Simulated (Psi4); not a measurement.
# B2PLYP/cc-pVTZ (density fitting, density fitting for correlation, sweep point 3) run of NClO (nitrosyl chloride)

Aim: the vertical ionisation energy of NClO (nitrosyl chloride) at B2PLYP/cc-pVTZ (density fitting, density fitting for correlation, sweep point 3), from 2 runs. 

The results are computed with Psi4 1.11.

**1. The system as given**

NClO has 3 atoms, charge 0, and is taken as a singlet. SMILES: `O=NCl`. The shape is that of a PBE0-D4/def2-TZVP optimisation.

Bond lengths: O1–N2 1.127 Å, N2–Cl3 1.944 Å. Angles: O1–N2–Cl3 113.9°.

**2. The energy at B2PLYP/cc-pVTZ (density fitting, density fitting for correlation, sweep point 3)**

Input file clno.inp:

```
memory 1600 MB

molecule {
  0 1
  O      1.000080    -0.338330     0.513880
  N      0.052050    -0.599550    -0.035840
  Cl    -1.052130     0.937900    -0.478040
  symmetry c1
}

set basis cc-pVTZ
set reference rks
set puream true
set scf_type df
set dft_radial_points 99
set dft_spherical_points 590
set num_frozen_docc 0

energy('b2plyp')
```

On the command line:

```bash
psi4 clno.inp clno.out -n 1
```

clno.out:

```text
[...]
  Running in c1 symmetry.
[...]
  Nuclear repulsion =   86.249462462367376
[...]
  Multiplicity = 1
[...]
  Nalpha       = 16
  Nbeta        = 16
[...]
    Number of basis functions: 94
[...]
   @DF-RKS iter   1:  -589.68766217059635   -4.20035e-01   3.68199e-03 DIIS/ADIIS
[...]
   @DF-RKS iter   9:  -589.73543196495211   -3.54751e-08   6.78660e-07 DIIS
[...]
    Orbital Energies [Eh]
    ---------------------
    Doubly Occupied:
       1A   -102.925586     2A    -19.911281     3A    -15.094027
       4A     -9.913995     5A     -7.553481     6A     -7.548495
       7A     -7.547690     8A     -1.474217     9A     -0.950569
      10A     -0.814904    11A     -0.657899    12A     -0.639983
      13A     -0.639285    14A     -0.380298    15A     -0.377129
      16A     -0.356703
[...]
  @DF-RKS Final Energy:  -589.73543196495211
   => Energetics <=
    Nuclear Repulsion Energy =             86.2494624623673758
    One-Electron Energy =                -983.5163381033100904
    Two-Electron Energy =                 328.3345446675057815
    DFT Exchange-Correlation Energy =     -20.8031009915150769
    Empirical Dispersion Energy =           0.0000000000000000
    VV10 Nonlocal Energy =                  0.0000000000000000
    Total Energy =                       -589.7354319649521130
[...]
 Multipole Moments:
 ------------------------------------------------------------------------------------
     Multipole            Electronic (a.u.)      Nuclear  (a.u.)        Total (a.u.)
 ------------------------------------------------------------------------------------
 L = 1.  Multiply by 2.5417464519 to convert [e a0] to [Debye]
 Dipole X            :         -0.2148931            0.7519124            0.5370193
 Dipole Y            :          0.1042080           -0.5940577           -0.4898497
 Dipole Z            :         -0.0000000            0.0000000           -0.0000000
 Magnitude           :                                                    0.7268717
[...]
```

Wall time 8.1 s (1 thread of Intel Xeon at 2.70GHz, shared host); peak memory 0.72 GiB.

**3. The doublet cation**

Input file input.dat:

```
memory 1600 MB

molecule geom {
  1 2
  O      1.000080    -0.338330     0.513880
  N      0.052050    -0.599550    -0.035840
  Cl    -1.052130     0.937900    -0.478040
  symmetry c1
}

set basis cc-pVTZ
set reference uks
set puream true
set scf_type df
set dft_radial_points 99
set dft_spherical_points 590
set num_frozen_docc 0
set maxiter 100

energy('b2plyp')
```

On the command line:

```bash
psi4 -n 1 input.dat output.dat
```

output.dat:

```text
[...]
  Running in c1 symmetry.
[...]
  Nuclear repulsion =   86.249462462367376
[...]
  Multiplicity = 2
[...]
  Nalpha       = 16
  Nbeta        = 15
[...]
    Number of basis functions: 94
[...]
   @DF-UKS iter   1:  -589.24102056907520    2.66069e-02   4.30884e-03 DIIS/ADIIS
[...]
   @DF-UKS iter  18:  -589.33346746970597   -1.05868e-07   3.60285e-07 DIIS
[...]
   @S^2 Observed:                8.062045194E-01
[...]
    Orbital Energies [Eh]
    ---------------------
    Alpha Occupied:
       1A   -103.279842     2A    -20.270073     3A    -15.429575
       4A    -10.262674     5A     -7.914601     6A     -7.893456
       7A     -7.892683     8A     -1.803488     9A     -1.286176
      10A     -1.140090    11A     -0.994122    12A     -0.966481
      13A     -0.953877    14A     -0.714528    15A     -0.688010
      16A     -0.687270
    Alpha Virtual:
      17A     -0.376300    18A     -0.336148    19A      0.011186
      20A      0.117110    21A      0.148992    22A      0.164050
      23A      0.176041    24A      0.196536    25A      0.197902
[...]
  @DF-UKS Final Energy:  -589.33346746970597
   => Energetics <=
    Nuclear Repulsion Energy =             86.2494624623673758
    One-Electron Energy =                -973.0606658107669773
    Two-Electron Energy =                 318.0919124870816290
    DFT Exchange-Correlation Energy =     -20.6141766083879645
    Empirical Dispersion Energy =           0.0000000000000000
    VV10 Nonlocal Energy =                  0.0000000000000000
    Total Energy =                       -589.3334674697060791
[...]
 Multipole Moments:
 ------------------------------------------------------------------------------------
     Multipole            Electronic (a.u.)      Nuclear  (a.u.)        Total (a.u.)
 ------------------------------------------------------------------------------------
 L = 1.  Multiply by 2.5417464519 to convert [e a0] to [Debye]
 Dipole X            :         -0.3017091            0.7519124            0.4502033
 Dipole Y            :          0.1612436           -0.5940577           -0.4328141
 Dipole Z            :          0.0000000            0.0000000            0.0000000
 Magnitude           :                                                    0.6245086
[...]
```

Run time: 16 s. Hardware: 1 thread of Intel Xeon at 2.70GHz, shared host; peak memory 0.72 GiB.

**4. Results**

At B2PLYP/cc-pVTZ (density fitting, density fitting for correlation, sweep point 3):

| quantity | value |
| --- | --- |
| singlet NClO: total energy | -589.96585 Eh |
| singlet NClO: HOMO energy (SCF part's orbitals) | -9.71 eV |
| singlet NClO: LUMO energy (SCF part's orbitals) | -1.83 eV |
| singlet NClO: HOMO–LUMO gap (SCF part's orbitals) | 7.88 eV |
| doublet cation: total energy | -589.55379 Eh |
| doublet cation: HOMO energy (SCF part's orbitals) (highest over α and β) | -18.28 eV |
| doublet cation: LUMO energy (SCF part's orbitals) (lowest over α and β) | -12.18 eV |
| doublet cation: ⟨S²⟩ | 0.806 |
| vertical ionisation energy (to the doublet cation) | 11.213 eV |

What this shows: Removing an electron at fixed nuclei costs 11.21 eV (259 kcal/mol). The negative HOMO energy of the first species, 9.71 eV, lies 1.51 eV below that difference.
